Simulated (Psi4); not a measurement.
**UCAM-B3LYP/def2-SVPD run of SiN2H5 (SMILES N[SiH]N)**

What is the vertical ionisation energy of SiN2H5 at UCAM-B3LYP/def2-SVPD? 

Program for the calculation: Psi4 1.11.

4 further runs of the same task are left out: 4 set aside as unsound or not needed.

## Step 1: The molecule

SiN2H5 has 8 atoms, charge 0, and is taken as a doublet. As SMILES, `N[SiH]N`. The shape is that of a PBE0-D4/def2-TZVP optimisation. This is one conformer, not always the lowest.

Bond lengths: N1–Si2 1.713 Å, Si2–N3 1.720 Å, N1–H4 1.008 Å, N1–H5 1.005 Å, Si2–H6 1.504 Å, N3–H7 1.008 Å, N3–H8 1.008 Å. Angles: N1–Si2–N3 106.1°, N1–Si2–H6 117.2°, N3–Si2–H6 103.6°, Si2–N1–H4 122.2°, Si2–N1–H5 121.8°, Si2–N3–H7 120.2°, Si2–N3–H8 119.6°, H4–N1–H5 112.8°, H7–N3–H8 111.5°.

## Step 2: Energy and gradient at UCAM-B3LYP/def2-SVPD

File input.in:

```
memory 2200 MB

molecule m {
  0 2
  N
  Si 1 r2
  N 2 r3 1 a3
  H 1 r4 2 a4 3 d4
  H 1 r5 4 a5 2 d5
  H 2 r6 1 a6 5 d6
  H 3 r7 2 a7 6 d7
  H 3 r8 7 a8 2 d8

  r2 = 1.712841
  r3 = 1.72046
  a3 = 106.10273
  r4 = 1.008265
  a4 = 122.17987
  d4 = 43.63343
  r5 = 1.004655
  a5 = 112.76056
  d5 = -160.06737
  r6 = 1.504214
  a6 = 117.1628
  d6 = 86.90597
  r7 = 1.007932
  a7 = 120.16142
  d7 = -179.4117
  r8 = 1.007558
  a8 = 111.47268
  d8 = -147.47527
  symmetry c1
  no_reorient
  no_com
}

set {
  basis                def2-SVPD
  reference            uks
  puream               true
  e_convergence        1e-09
  d_convergence        1e-08
  scf_type             pk
  dft_radial_points    99
  dft_spherical_points 590
  maxiter              100
}

e, wfn = gradient("cam-b3lyp", return_wfn=True)
```

The run is started by

```
psi4 -n 1 input.in input.out
```

input.out:

```text
[...]
  Running in c1 symmetry.
[...]
  Nuclear repulsion =  111.028692667126506
[...]
  Multiplicity = 2
[...]
  Nalpha       = 17
  Nbeta        = 16
[...]
    Number of basis functions: 104
[...]
   @UKS iter   1:  -401.46268119806996   -2.60706e-01   8.44749e-03 ADIIS/DIIS
[...]
   @UKS iter  12:  -401.80098784199544   -1.90994e-11   7.00264e-09 DIIS
[...]
   @S^2 Observed:                7.524457050E-01
[...]
    Orbital Energies [Eh]
    ---------------------
    Alpha Occupied:
       1A    -66.201004     2A    -14.384831     3A    -14.378643
       4A     -5.362365     5A     -3.727152     6A     -3.724533
       7A     -3.723345     8A     -0.932929     9A     -0.907432
      10A     -0.605760    11A     -0.567594    12A     -0.559442
      13A     -0.480130    14A     -0.434881    15A     -0.370830
      16A     -0.331515    17A     -0.231065
    Alpha Virtual:
      18A      0.047912    19A      0.059826    20A      0.093268
      21A      0.116834    22A      0.124016    23A      0.131574
      24A      0.140403    25A      0.158632    26A      0.172506
[...]
  @UKS Final Energy:  -401.80098784199544
   => Energetics <=
    Nuclear Repulsion Energy =            111.0286926671265064
    One-Electron Energy =                -773.4108228474422049
    Two-Electron Energy =                 287.8344600771965816
    DFT Exchange-Correlation Energy =     -27.2533177388763121
    Empirical Dispersion Energy =           0.0000000000000000
    VV10 Nonlocal Energy =                  0.0000000000000000
    Total Energy =                       -401.8009878419954362
[...]
 Multipole Moments:
 ------------------------------------------------------------------------------------
     Multipole            Electronic (a.u.)      Nuclear  (a.u.)        Total (a.u.)
 ------------------------------------------------------------------------------------
 L = 1.  Multiply by 2.5417464519 to convert [e a0] to [Debye]
 Dipole X            :          0.9659981           -0.9253270            0.0406711
 Dipole Y            :          0.8465567           -1.1673223           -0.3207657
 Dipole Z            :          0.4174182           -0.5978547           -0.1804364
 Magnitude           :                                                    0.3702730
[...]
  -Total Gradient:
     Atom            X                  Y                   Z
    ------   -----------------  -----------------  -----------------
       1       -0.000066477990    -0.000787991237     0.004611082977
       2       -0.000124760925    -0.007714106777    -0.007603798770
       3        0.000261775691     0.003472301913    -0.001410399014
       4        0.001858691521     0.003257728686     0.002810985902
       5       -0.001510671772    -0.003328507456     0.003181187021
       6        0.000259048896    -0.000427047367     0.000285283156
       7       -0.002245873998     0.003543256809     0.001777058011
       8        0.001576154988     0.001989165045    -0.003645561948
[...]
```

Run time: 51 s. Hardware: 1 thread of AMD EPYC 7R43 (Zen 3), shared host; peak memory 1.2 GiB.

## Step 3: The singlet cation

File job.inp:

```
memory 2200 mb

molecule geom {
  1 1
  N
  Si 1 1.712841
  N 2 1.72046 1 106.10273
  H 1 1.008265 2 122.17987 3 43.63343
  H 1 1.004655 4 112.76056 2 -160.06737
  H 2 1.504214 1 117.1628 5 86.90597
  H 3 1.007932 2 120.16142 6 -179.4117
  H 3 1.007558 7 111.47268 2 -147.47527
  symmetry c1
  no_reorient
  no_com
}

set basis def2-SVPD
set puream true
set e_convergence 1e-09
set d_convergence 1e-08
set scf_type pk
set dft_radial_points 99
set dft_spherical_points 590

result = gradient("cam-b3lyp")
```

The run is started by

```
psi4 -i job.inp -o job.out -n 1
```

job.out:

```text
[...]
  Running in c1 symmetry.
[...]
  Nuclear repulsion =  111.028692667126506
[...]
  Multiplicity = 1
[...]
  Nalpha       = 16
  Nbeta        = 16
[...]
    Number of basis functions: 104
[...]
   @RKS iter   1:  -401.21800840825455   -1.60334e-02   8.00958e-03 ADIIS/DIIS
[...]
   @RKS iter  12:  -401.53064695887639   -1.47224e-11   6.16330e-09 DIIS
[...]
    Orbital Energies [Eh]
    ---------------------
    Doubly Occupied:
       1A    -66.495435     2A    -14.634616     3A    -14.608461
       4A     -5.652629     5A     -4.019392     6A     -4.013397
       7A     -4.012213     8A     -1.164177     9A     -1.130879
      10A     -0.840792    11A     -0.794640    12A     -0.777090
      13A     -0.711482    14A     -0.674020    15A     -0.593387
      16A     -0.549996
[...]
  @RKS Final Energy:  -401.53064695887639
   => Energetics <=
    Nuclear Repulsion Energy =            111.0286926671265064
    One-Electron Energy =                -765.1617882601124165
    Two-Electron Energy =                 279.6631303845113621
    DFT Exchange-Correlation Energy =     -27.0606817504018196
    Empirical Dispersion Energy =           0.0000000000000000
    VV10 Nonlocal Energy =                  0.0000000000000000
    Total Energy =                       -401.5306469588763889
[...]
 Multipole Moments:
 ------------------------------------------------------------------------------------
     Multipole            Electronic (a.u.)      Nuclear  (a.u.)        Total (a.u.)
 ------------------------------------------------------------------------------------
 L = 1.  Multiply by 2.5417464519 to convert [e a0] to [Debye]
 Dipole X            :          1.1704778           -0.9253270            0.2451508
 Dipole Y            :          1.4555812           -1.1673223            0.2882589
 Dipole Z            :          0.9820122           -0.5978547            0.3841575
 Magnitude           :                                                    0.5392301
[...]
  -Total Gradient:
     Atom            X                  Y                   Z
    ------   -----------------  -----------------  -----------------
       1       -0.016736106602    -0.025051504843    -0.030852715051
       2        0.054367036286     0.060924919875     0.030495528699
       3       -0.016770431085    -0.041525536328    -0.001065868306
       4       -0.001112810823     0.012258748587     0.000877290457
       5       -0.001065406654    -0.006539169052     0.008038286653
       6       -0.019400305183    -0.015390247328    -0.004851018681
       7       -0.002506936813     0.011145748963     0.007237557664
       8        0.003233196261     0.004181706505    -0.009873027825
[...]
```

Run time: 35 s. Hardware: 1 thread of AMD EPYC 7R43 (Zen 3), shared host; peak memory 1.2 GiB.

## Step 4: Results

At UCAM-B3LYP/def2-SVPD:

| quantity | value |
| --- | --- |
| doublet SiN2H5: total energy | -401.80099 Eh |
| doublet SiN2H5: dipole moment | 0.94 D |
| doublet SiN2H5: HOMO energy (highest over α and β) | -6.29 eV |
| doublet SiN2H5: LUMO energy (lowest over α and β) | -0.56 eV |
| doublet SiN2H5: ⟨S²⟩ | 0.752 |
| doublet SiN2H5: largest force on an atom | 0.557 eV/Å |
| singlet cation: total energy | -401.53065 Eh |
| singlet cation: HOMO energy | -14.97 eV |
| singlet cation: LUMO energy | -8.33 eV |
| singlet cation: HOMO–LUMO gap | 6.64 eV |
| singlet cation: largest force on an atom | 4.482 eV/Å |
| vertical ionisation energy (to the singlet cation) | 7.356 eV |

What this shows: Removing an electron at fixed nuclei costs 7.36 eV (170 kcal/mol). The largest force (doublet SiN2H5) is 0.56 eV/Å: the shape isn't a stationary point for this species at this level. Only the singlet of the ionised species was computed; a triplet could lie lower.
